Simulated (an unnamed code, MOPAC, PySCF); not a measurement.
One group Y is varied and pulled off as a radical: Y-SnCl3. Isolated molecules, 0 K electronic values unless said otherwise. Each species was relaxed from one start; no search for lower structures was made at this level. In the def2 sets, heavy atoms carry core potentials. Strings in code marks are SMILES.

Quantity: electronic energy of homolysis of the metal–ligand bond (relaxed doublet parts, no counterpoise, zero-point or spin–orbit term), in kcal/mol. Semi-empirical values (MOPAC) are differences of heats of formation.

Level 1: B3LYP-D3(BJ)/def2-TZVP // PBE0-D3(BJ)/def2-SVP (unnamed code)
Level 2: PBE-D3(BJ)/def2-TZVP // PBE0-D3(BJ)/def2-SVP (unnamed code)
Level 3: B3LYP/6-31G* (LANL2DZ on Sn) // PBE0-D3(BJ)/def2-SVP (PySCF)
Level 4: AM1 // PBE0-D3(BJ)/def2-SVP (MOPAC)

```tsv
species	level 1	level 2	level 3	level 4
ethyl: `C[CH2][Sn]([Cl])([Cl])[Cl]`	61.5	62.7	64.0	…
2,2,2-trifluoroethyl: `FC(F)(F)[CH2][Sn]([Cl])([Cl])[Cl]`	60.1	…	63.0	20.4
n-butyl: `[Cl][Sn]([Cl])([Cl])[CH2]CCC` (C–C–C–C torsion 180°, C–C–C–Sn torsion -180°)	62.5	63.6	64.8	…
```

### Question
What belongs in the gaps?

### Answer

- ethyl: `C[CH2][Sn]([Cl])([Cl])[Cl]`, level 4: 27.2
- 2,2,2-trifluoroethyl: `FC(F)(F)[CH2][Sn]([Cl])([Cl])[Cl]`, level 2: 61.3
- n-butyl: `[Cl][Sn]([Cl])([Cl])[CH2]CCC` (C–C–C–C torsion 180°, C–C–C–Sn torsion -180°), level 4: 26.8
